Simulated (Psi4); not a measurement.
# r2SCAN/def2-SVP run of C3H4N2 (imidazole), part 2 of 2

Psi4 1.11.

### Step 3. The distorted shape: energy and gradient at r2SCAN/def2-SVP

calc.py

```python
import psi4

psi4.set_memory('2200 MB')
psi4.set_num_threads(1)
psi4.set_output_file('run.log', False)

geom = psi4.geometry("""
0 1
C     -0.235864     1.210060    -0.258763
C      0.471106     0.066530    -0.496653
N     -0.033924    -0.853240     0.382047
C     -1.005234    -0.236830     1.098517
N     -1.152414     1.009890     0.736397
H     -0.134354     2.165350    -0.749813
H      1.499340    -0.241150    -1.395890
H      0.261976    -1.808370     0.476957
H     -1.568804    -0.744240     1.867247
symmetry c1
""")

options = {'basis': 'def2-SVP', 'reference': 'rks', 'puream': True, 'e_convergence': 1e-09, 'd_convergence': 1e-08, 'scf_type': 'pk', 'dft_radial_points': 99, 'dft_spherical_points': 590}
psi4.set_options(options)

E, wfn = psi4.gradient("r2scan", return_wfn=True)
psi4.oeprop(wfn, "MULLIKEN_CHARGES", "QUADRUPOLE", "WIBERG_LOWDIN_INDICES", title="R2SCAN")
print('gradient / Eh bohr^-1')
print(E.np.round(6))
print(f'energy = {wfn.energy():.10f} Eh')
for k, v in sorted(psi4.core.scalar_variables().items()):
    print(f'{k:45s} {v:18.10f}')
```

Run with:

```
$ python calc.py
```

run.log:

```text
INFO     [psi4.driver.driver:647] Return gradient(): -225.88633547897044
INFO     [psi4.driver.driver:648] [[ 0.00237077 -0.00955774  0.00153732]
 [-0.07403621  0.02534973  0.06344463]
 [-0.00555883  0.00669384  0.00280838]
 [ 0.0023347   0.00068178 -0.00260502]
 [ 0.00314557 -0.00820982  0.00021674]
 [-0.00083494 -0.00715974  0.00375376]
 [ 0.07138164 -0.02029312 -0.06286235]
 [-0.0029004   0.00805207 -0.00039534]
 [ 0.0040941   0.00440666 -0.0058797 ]]

    h
    h
    h

    -----------------------------------------------------------------------

    Memory:     2.0 GiB
    Threads:    1
                ecpint, einsums, f̶o̶r̶t̶e̶, gauxc, gcp, g̶d̶m̶a̶, geometric, g̶p̶u̶_̶d̶f̶c̶c̶,
                i̶n̶t̶e̶g̶r̶a̶t̶o̶r̶x̶x̶, i̶p̶i̶, libefp, m̶d̶i̶, m̶p̶2̶d̶, m̶r̶c̶c̶, ooo,
                o̶p̶e̶n̶f̶e̶r̶m̶i̶o̶n̶p̶s̶i̶4̶, pcmsolver, p̶s̶i̶4̶f̶o̶c̶k̶c̶i̶, p̶s̶i̶x̶a̶s̶,
                p̶y̶e̶i̶n̶s̶u̶m̶s̶, r̶e̶s̶p̶, s̶i̶m̶i̶n̶t̶, s̶n̶s̶m̶p̶2̶,
                v̶2̶r̶d̶m̶_̶c̶a̶s̶s̶c̶f̶

gradient() will perform analytic gradient computation.

   => Loading Basis Set <=

    Name: DEF2-SVP
    Role: ORBITAL
    Keyword: BASIS

         ---------------------------------------------------------
                                   SCF
                              RKS Reference
                        1 Threads,   2098 MiB Core
         ---------------------------------------------------------

  ==> Geometry <==

    Molecular point group: c1
    Full point group: C1

    Geometry (in Angstrom), charge = 0, multiplicity = 1:

       Center              X                  Y                   Z               Mass
    ------------   -----------------  -----------------  -----------------  -----------------
         C            0.143245893537     1.003741647409    -0.552408939484    12.000000000000
         C            0.850215893537    -0.139788352591    -0.790298939484    12.000000000000
         N            0.345185893537    -1.059558352591     0.088401060516    14.003074004430
         C           -0.626124106463    -0.443148352591     0.804871060516    12.000000000000
         N           -0.773304106463     0.803571647409     0.442751060516    14.003074004430
         H            0.244755893537     1.959031647409    -1.043458939484     1.007825032230
         H            1.878449893537    -0.447468352591    -1.689535939484     1.007825032230
         H            0.641085893537    -2.014688352591     0.183311060516     1.007825032230
         H           -1.189694106463    -0.950558352591     1.573601060516     1.007825032230

  Running in c1 symmetry.

  Rotational constants: A =      0.32610  B =      0.31084  C =      0.15914 [cm^-1]
  Rotational constants: A =   9776.11599  B =   9318.68665  C =   4770.96115 [MHz]
  Nuclear repulsion =  162.854027649755665

  Charge       = 0
  Multiplicity = 1
  Electrons    = 36
  Nalpha       = 18
  Nbeta        = 18

  ==> Algorithm <==

  SCF Algorithm Type is PK.
  DIIS enabled.
  MOM disabled.
  Fractional occupation disabled.
  Guess Type is SAD.
  Energy threshold   = 1.00e-09
  Density threshold  = 1.00e-08
  Integral threshold = 1.00e-12

  ==> Primary Basis <==

  Basis Set: DEF2-SVP
    Blend: DEF2-SVP
    Number of shells: 42
    Number of basis functions: 90
    Number of Cartesian functions: 95
    Spherical Harmonics?: true
    Max angular momentum: 2

  ==> DFT Potential <==

   => LibXC <=

    Version 7.1.2

   => Composite Functional: R2SCAN <=

    r2SCAN Meta-GGA XC Functional  (0.1021/acs.jpclett.0c02405)

    Deriv               =              1
    GGA                 =           TRUE
    Meta                =           TRUE

    Exchange Hybrid     =          FALSE
    MP2 Hybrid          =          FALSE

   => Exchange Functionals <=

    1.0000   XC_MGGA_X_R2SCAN

   => Correlation Functionals <=

    1.0000   XC_MGGA_C_R2SCAN

   => LibXC Density Thresholds  <==

    XC_MGGA_C_R2SCAN:  1.00E-15
    XC_MGGA_X_R2SCAN:  1.00E-11

   => Molecular Quadrature <=

    Radial Scheme          =       TREUTLER
    Pruning Scheme         =           NONE
    Nuclear Scheme         =       TREUTLER

    Blocking Scheme        =         OCTREE
    BS radius alpha        =              1
    Pruning alpha          =              1
    Radial Points          =             99
    Spherical Points       =            590
    Total Points           =         492860
    Total Blocks           =           3534
    Max Points             =            256
    Max Functions          =             90
    Weights Tolerance      =       1.00E-15

  ==> Integral Setup <==

  Using in-core PK algorithm.
   Calculation information:
      Number of atoms:                   9
      Number of AO shells:              42
      Number of primitives:             80
      Number of atomic orbitals:        95
      Number of basis functions:        90

      Integral cutoff                 1.00e-12
      Number of threads:                 1

  Performing in-core PK
  Using 16773120 doubles for integral storage.
  We computed 397310 shell quartets total.
  Whereas there are 408156 unique shell quartets.

  ==> DiskJK: Disk-Based J/K Matrices <==

    J tasked:                  Yes
    K tasked:                   No
    wK tasked:                  No
    Memory [MiB]:              500
    Schwarz Cutoff:          1E-12

  Cached 33.3% of DFT collocation blocks in 0.907 [GiB].

  Minimum eigenvalue in the overlap matrix is 1.7931377549E-03.
  Reciprocal condition number of the overlap matrix is 2.9859937948E-04.
    Using symmetric orthogonalization.

  ==> Pre-Iterations <==

  SCF Guess: Superposition of Atomic Densities via on-the-fly atomic UHF (no occupation information).

   -------------------------
    Irrep   Nso     Nmo
   -------------------------
     A         90      90
   -------------------------
    Total      90      90
   -------------------------

  ==> Iterations <==

                        Total Energy        Delta E     RMS |[F,P]|

   @RKS iter SAD:  -225.74633346030507   -2.25746e+02   0.00000e+00
   @RKS iter   1:  -225.55148625300433    1.94847e-01   8.53809e-03 ADIIS/DIIS
   @RKS iter   2:  -224.92951280812645    6.21973e-01   1.46043e-02 ADIIS/DIIS
   @RKS iter   3:  -225.82997197293349   -9.00459e-01   3.68500e-03 ADIIS/DIIS
   @RKS iter   4:  -225.87276111004212   -4.27891e-02   1.86280e-03 ADIIS/DIIS
   @RKS iter   5:  -225.88565756272669   -1.28965e-02   4.21391e-04 ADIIS/DIIS
   @RKS iter   6:  -225.88620795511784   -5.50392e-04   1.72602e-04 ADIIS/DIIS
   @RKS iter   7:  -225.88633371347240   -1.25758e-04   1.99097e-05 DIIS
   @RKS iter   8:  -225.88633447005515   -7.56583e-07   1.59076e-05 DIIS
   @RKS iter   9:  -225.88633545996771   -9.89913e-07   2.14124e-06 DIIS
   @RKS iter  10:  -225.88633547258385   -1.26161e-08   1.19426e-06 DIIS
   @RKS iter  11:  -225.88633547892434   -6.34049e-09   9.23621e-08 DIIS
   @RKS iter  12:  -225.88633547896802   -4.36842e-11   1.90774e-08 DIIS
   @RKS iter  13:  -225.88633547897044   -2.41585e-12   2.19135e-09 DIIS
  Energy and wave function converged.

  ==> Post-Iterations <==

   Electrons on quadrature grid:
      Ntotal   =   36.0000001608 ; deviation = 1.608e-07

    Orbital Energies [Eh]
    ---------------------

    Doubly Occupied:

       1A    -14.236339     2A    -14.147458     3A    -10.098020
       4A    -10.097216     5A    -10.056488     6A     -0.980747
       7A     -0.831787     8A     -0.701001     9A     -0.583132
      10A     -0.555453    11A     -0.511851    12A     -0.411913
      13A     -0.409436    14A     -0.375416    15A     -0.366775
      16A     -0.264085    17A     -0.233007    18A     -0.213286

    Virtual:

      19A      0.001528    20A      0.007101    21A      0.042064
      22A      0.069108    23A      0.122633    24A      0.147211
      25A      0.199887    26A      0.218456    27A      0.243755
      28A      0.310619    29A      0.349641    30A      0.394166
      31A      0.405458    32A      0.473747    33A      0.480913
      34A      0.500683    35A      0.531621    36A      0.542288
      37A      0.579137    38A      0.596582    39A      0.650327
      40A      0.688428    41A      0.705901    42A      0.745076
      43A      0.778588    44A      0.787022    45A      0.824398
      46A      0.849294    47A      0.879998    48A      0.944153
      49A      1.022875    50A      1.057695    51A      1.173510
      52A      1.212475    53A      1.224188    54A      1.281707
      55A      1.282819    56A      1.328778    57A      1.379828
      58A      1.522843    59A      1.603540    60A      1.663945
      61A      1.676057    62A      1.687205    63A      1.719784
      64A      1.843066    65A      1.889668    66A      1.898535
      67A      1.935188    68A      1.941074    69A      1.953009
      70A      2.051590    71A      2.060090    72A      2.122476
      73A      2.196637    74A      2.363051    75A      2.380446
      76A      2.480626    77A      2.499538    78A      2.511500
      79A      2.576203    80A      2.675536    81A      2.762999
      82A      2.820071    83A      2.849437    84A      2.862569
      85A      2.942615    86A      2.993232    87A      3.136590
      88A      3.376442    89A      3.411418    90A      3.626090

    Final Occupation by Irrep:
              A
    DOCC [    18 ]
    NA   [    18 ]
    NB   [    18 ]

  @RKS Final Energy:  -225.88633547897044

   => Energetics <=

    Nuclear Repulsion Energy =            162.8540276497556647
    One-Electron Energy =                -626.8891375461578264
    Two-Electron Energy =                 269.5128005827077686
    DFT Exchange-Correlation Energy =     -31.3640261652760444
    Empirical Dispersion Energy =           0.0000000000000000
    VV10 Nonlocal Energy =                  0.0000000000000000
    Total Energy =                       -225.8863354789704374

Computation Completed

Properties will be evaluated at   0.000000,   0.000000,   0.000000 [a0]

Properties computed using the SCF density matrix

 Multipole Moments:

 ------------------------------------------------------------------------------------
     Multipole            Electronic (a.u.)      Nuclear  (a.u.)        Total (a.u.)
 ------------------------------------------------------------------------------------

 L = 1.  Multiply by 2.5417464519 to convert [e a0] to [Debye]
 Dipole X            :         -0.7982517            1.4773806            0.6791289
 Dipole Y            :          0.0861104           -1.3620403           -1.2759299
 Dipole Z            :          0.7604604           -0.9165905           -0.1561302
 Magnitude           :                                                    1.4538190

 ------------------------------------------------------------------------------------

	total time  =         30 seconds =       0.50 minutes

         ------------------------------------------------------------
                                   SCF GRAD
         ------------------------------------------------------------

  ==> Geometry <==

    Molecular point group: c1
    Full point group: C1

    Geometry (in Angstrom), charge = 0, multiplicity = 1:

       Center              X                  Y                   Z               Mass
    ------------   -----------------  -----------------  -----------------  -----------------
         C            0.143245893537     1.003741647409    -0.552408939484    12.000000000000
         C            0.850215893537    -0.139788352591    -0.790298939484    12.000000000000
         N            0.345185893537    -1.059558352591     0.088401060516    14.003074004430
         C           -0.626124106463    -0.443148352591     0.804871060516    12.000000000000
         N           -0.773304106463     0.803571647409     0.442751060516    14.003074004430
         H            0.244755893537     1.959031647409    -1.043458939484     1.007825032230
         H            1.878449893537    -0.447468352591    -1.689535939484     1.007825032230
         H            0.641085893537    -2.014688352591     0.183311060516     1.007825032230
         H           -1.189694106463    -0.950558352591     1.573601060516     1.007825032230

  Nuclear repulsion =  162.854027649755665

  ==> Basis Set <==

  Basis Set: DEF2-SVP
    Blend: DEF2-SVP
    Number of shells: 42
    Number of basis functions: 90
    Number of Cartesian functions: 95
    Spherical Harmonics?: true
    Max angular momentum: 2

  ==> DirectJKGrad: Integral-Direct SCF Gradients <==

    Gradient:                    1
    J tasked:                  Yes
    K tasked:                   No
    wK tasked:                  No
    Integrals threads:           1
    Schwarz Cutoff:          1E-12

  ==> DFT Potential <==

   => LibXC <=

    Version 7.1.2

   => Composite Functional: R2SCAN <=

    r2SCAN Meta-GGA XC Functional  (0.1021/acs.jpclett.0c02405)

    Deriv               =              1
    GGA                 =           TRUE
    Meta                =           TRUE

    Exchange Hybrid     =          FALSE
    MP2 Hybrid          =          FALSE

   => Exchange Functionals <=

    1.0000   XC_MGGA_X_R2SCAN

   => Correlation Functionals <=

    1.0000   XC_MGGA_C_R2SCAN

   => LibXC Density Thresholds  <==

    XC_MGGA_C_R2SCAN:  1.00E-15
    XC_MGGA_X_R2SCAN:  1.00E-11

   => Molecular Quadrature <=

    Radial Scheme          =       TREUTLER
    Pruning Scheme         =           NONE
    Nuclear Scheme         =       TREUTLER

    Blocking Scheme        =         OCTREE
    BS radius alpha        =              1
    Pruning alpha          =              1
    Radial Points          =             99
    Spherical Points       =            590
    Total Points           =         492860
    Total Blocks           =           3534
    Max Points             =            256
    Max Functions          =             90
    Weights Tolerance      =       1.00E-15

  -Total Gradient:
     Atom            X                  Y                   Z
    ------   -----------------  -----------------  -----------------
       1        0.002370771338    -0.009557740361     0.001537315459
       2       -0.074036208700     0.025349729009     0.063444628974
       3       -0.005558833637     0.006693836660     0.002808382987
       4        0.002334698492     0.000681784258    -0.002605022684
       5        0.003145573506    -0.008209820504     0.000216738883
       6       -0.000834936295    -0.007159744141     0.003753755881
       7        0.071381640502    -0.020293117996    -0.062862348793
       8       -0.002900401107     0.008052071400    -0.000395336512
       9        0.004094101756     0.004406655995    -0.005879697146

	total time  =          5 seconds =       0.08 minutes

Properties will be evaluated at   0.000000,   0.000000,   0.000000 [a0]

Properties computed using the R2SCAN density matrix

 Multipole Moments:

 ------------------------------------------------------------------------------------
     Multipole            Electronic (a.u.)      Nuclear  (a.u.)        Total (a.u.)
 ------------------------------------------------------------------------------------

 L = 1.  Multiply by 2.5417464519 to convert [e a0] to [Debye]
 Dipole X            :         -0.7982517            1.4773806            0.6791289
 Dipole Y            :          0.0861104           -1.3620403           -1.2759299
 Dipole Z            :          0.7604604           -0.9165905           -0.1561302
 Magnitude           :                                                    1.4538190

 L = 2.  Multiply by 1.3450342976 to convert [e a0^2] to [Debye ang]
 Quadrupole XX       :        -83.8616521           61.5916461          -22.2700060
 Quadrupole XY       :         20.3718143          -20.0602466            0.3115677
 Quadrupole XZ       :         51.8642867          -53.1973572           -1.3330706
 Quadrupole YY       :       -121.2175902          102.5603161          -18.6572740
 Quadrupole YZ       :         19.5851807          -21.8639445           -2.2787638
 Quadrupole ZZ       :        -83.1626990           61.9413232          -21.2213758
 Traceless XX        :         12.2189950          -13.7727824           -1.5537874
 Traceless YY        :        -25.1369431           27.1958877            2.0589446
 Traceless ZZ        :         12.9179481          -13.4231053           -0.5051572

 ------------------------------------------------------------------------------------
  Mulliken Charges: (a.u.)
   Center  Symbol    Alpha    Beta     Spin     Total
       1     C     3.00596  3.00596  0.00000 -0.01192
       2     C     3.03101  3.03101  0.00000 -0.06202
       3     N     3.55946  3.55946  0.00000 -0.11892
       4     C     2.94856  2.94856  0.00000  0.10289
       5     N     3.60910  3.60910  0.00000 -0.21821
       6     H     0.48802  0.48802  0.00000  0.02396
       7     H     0.44911  0.44911  0.00000  0.10178
       8     H     0.42625  0.42625  0.00000  0.14750
       9     H     0.48253  0.48253  0.00000  0.03495

   Total alpha = 18.00000, Total beta = 18.00000, Total charge =  0.00000

  Wiberg Bond Indices using Orthogonal Lowdin Orbitals:

  Irrep: 1 Size: 9 x 9

                 1                   2                   3                   4                   5

    1     0.00000000000000     1.63911301993660     0.14268161725892     0.14171572562627     1.44281885714122
    2     1.63911301993660     0.00000000000000     1.29681323958395     0.19648695242704     0.11834386379594
    3     0.14268161725892     1.29681323958395     0.00000000000000     1.33948807447806     0.15576570175688
    4     0.14171572562627     0.19648695242704     1.33948807447806     0.00000000000000     1.74636845048129
    5     1.44281885714122     0.11834386379594     0.15576570175688     1.74636845048129     0.00000000000000
    6     0.95307087283712     0.06383079124969     0.01177825906983     0.01369632679035     0.04588180116922
    7     0.04753353633405     0.90135984317466     0.02932848127726     0.01820870900567     0.02338350716235
    8     0.01552638432198     0.05422817444787     0.97731373534672     0.05822935841869     0.02126053584492
    9     0.01664547402397     0.01619141565878     0.04295383896909     0.95671577155724     0.05269106093179

                 6                   7                   8                   9

    1     0.95307087283712     0.04753353633405     0.01552638432198     0.01664547402397
    2     0.06383079124969     0.90135984317466     0.05422817444787     0.01619141565878
    3     0.01177825906983     0.02932848127726     0.97731373534672     0.04295383896909
    4     0.01369632679035     0.01820870900567     0.05822935841869     0.95671577155724
    5     0.04588180116922     0.02338350716235     0.02126053584492     0.05269106093179
    6     0.00000000000000     0.00161206927877     0.00120482290685     0.00088505414496
    7     0.00161206927877     0.00000000000000     0.00366173181066     0.00116729309780
    8     0.00120482290685     0.00366173181066     0.00000000000000     0.00383330649768
    9     0.00088505414496     0.00116729309780     0.00383330649768     0.00000000000000

  Atomic Valences:

 #  #
 Irrep: 1
      1:    4.399105487480151
      2:    4.286367300274548
      3:    3.996122947740717
      4:    4.470909368784616
      5:    3.606513778283598
      6:    1.091959997446791
      7:    1.026255171141228
      8:    1.135258049595366
      9:    1.091083214881311
```

The script printed:

```text
gradient / Eh bohr^-1
[[ 0.002371 -0.009558  0.001537]
 [-0.074036  0.02535   0.063445]
 [-0.005559  0.006694  0.002808]
 [ 0.002335  0.000682 -0.002605]
 [ 0.003146 -0.00821   0.000217]
 [-0.000835 -0.00716   0.003754]
 [ 0.071382 -0.020293 -0.062862]
 [-0.0029    0.008052 -0.000395]
 [ 0.004094  0.004407 -0.00588 ]]
energy = -225.8863354790 Eh
CURRENT ENERGY                                   -225.8863354790
CURRENT REFERENCE ENERGY                         -225.8863354790
DD SOLVATION ENERGY                                 0.0000000000
DFT FUNCTIONAL TOTAL ENERGY                      -225.8863354790
DFT TOTAL ENERGY                                 -225.8863354790
DFT VV10 ENERGY                                     0.0000000000
DFT XC ENERGY                                     -31.3640261653
GRID ELECTRONS ALPHA                               18.0000000804
GRID ELECTRONS BETA                                18.0000000804
GRID ELECTRONS TOTAL                               36.0000001608
NUCLEAR REPULSION ENERGY                          162.8540276498
ONE-ELECTRON ENERGY                              -626.8891375462
PCM POLARIZATION ENERGY                             0.0000000000
PE ENERGY                                           0.0000000000
SCF ITERATION ENERGY                             -225.8863354790
SCF ITERATIONS                                     13.0000000000
SCF TOTAL ENERGY                                 -225.8863354790
TWO-ELECTRON ENERGY                               269.5128005827
XC GRID RADIAL POINTS                              99.0000000000
XC GRID SPHERICAL POINTS                          590.0000000000
XC GRID TOTAL POINTS                           492860.0000000000
```

Run time: 36 s. Hardware: 1 thread of Intel Xeon 6975P-C (Granite Rapids), shared host; peak memory 1.3 GiB.

### Step 4. Outcome

The summary covers parts 1 to 2.

Level: r2SCAN/def2-SVP.

| quantity | value |
| --- | --- |
| first shape: total energy | -225.92424 Eh |
| first shape: dipole moment | 3.77 D |
| first shape: HOMO energy | -5.77 eV |
| first shape: LUMO energy | 0.06 eV |
| first shape: HOMO–LUMO gap | 5.83 eV |
| distorted shape: total energy | -225.88634 Eh |
| distorted shape: dipole moment | 3.70 D |
| distorted shape: HOMO energy | -5.80 eV |
| distorted shape: LUMO energy | 0.04 eV |
| distorted shape: HOMO–LUMO gap | 5.85 eV |
| distorted shape: largest force on an atom | 5.180 eV/Å |
| energy change with the C2–H7 bond stretched from 1.077 to 1.400 Å | 1.031 eV |

In words: With the C2–H7 bond stretched from 1.077 to 1.400 Å the energy rises by 1.03 eV (24 kcal/mol). The first shape isn't relaxed at this level, so the change isn't measured from a minimum. Mulliken charges (first shape) run from -0.22 on N5 to +0.14 on H8.
